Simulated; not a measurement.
A nudged elastic band was laid between two geometries of BH6NSi (9 atoms, charge 0, multiplicity 1).

The calculation used an electronic-structure code, RKS PBE-D4/6-31G*.

```
movable images  : 7
climbing image  : yes
spring          : 5.0 eV/Å²
optimiser       : quadratic models (default)
start path      : IDPP
force threshold : 0.05 eV/Å
iteration limit : 60
end points      : relaxed
```

First end point:

```xyz
9
Properties=species:S:1:pos:R:3
B -0.794 0.811 -1.088
N 0.099 0.655 -0.005
Si 0.550 -0.867 0.780
H -1.324 -0.169 -1.552
H -1.007 1.918 -1.520
H 0.532 1.507 0.362
H 2.029 -1.105 0.674
H -0.197 -1.962 0.093
H 0.199 -0.835 2.240
```

Last end point:

```xyz
9
Properties=species:S:1:pos:R:3
B -0.791 0.811 -1.091
N 0.093 0.655 -0.001
Si 0.548 -0.867 0.781
H -1.002 1.918 -1.525
H -1.309 -0.172 -1.565
H 0.517 1.509 0.375
H 2.027 -1.102 0.672
H -0.201 -1.962 0.095
H 0.204 -0.836 2.243
```

(1) What changes between the two ends?

(2) What energy profile does the band end with?

(3) What is the geometry of the highest image?

(4) What are the harmonic wavenumbers there?

Results:

(1) No bond is made or broken. The dihedral H5–B1–N2–Si3 goes from 180 to 0°. The two ends are copies of one structure, up to a mirror image or an exchange of like atoms.

(2) The forces met the threshold. The highest image is number 4 of 0 to 8, 29.2 kcal/mol above the ends, which have the same energy within 2 meV. A vibrational analysis at the climbing image gives one clearly imaginary mode, 863i cm⁻¹: a first-order saddle point.

```tsv
image	path coordinate (Å)	energy (kcal/mol)	dihedral H5–B1–N2–Si3 (°)
0	0.00	0.0	180
1	0.65	1.9	-152
2	1.29	9.4	-118
3	1.94	20.7	-86
4	2.59	29.2	-58
5	3.47	8.5	-44
6	4.36	0.5	-2
7	5.24	0.3	2
8	6.12	0.0	0
```

(3) 
```xyz
9
Properties=species:S:1:pos:R:3
B -0.956 0.790 -0.943
N -0.485 0.419 0.395
Si 0.767 -0.806 0.590
H -2.128 0.661 -1.223
H -0.198 1.214 -1.796
H -0.261 1.244 0.967
H 2.092 -0.515 -0.074
H 0.250 -2.086 0.008
H 1.009 -0.966 2.060
```

(4) 863i, 109, 162, 332, 649, 667, 727, 885, 932, 933, 953, 988, 1103, 1173, 1275, 2127, 2190, 2202, 2479, 2564, 3418 cm⁻¹.

The run took 4.8 min on 1 thread of Intel(R) Xeon(R) Platinum 8375C CPU @ 2.90GHz (Ice Lake) (shared host), peak memory 0.23 GiB.
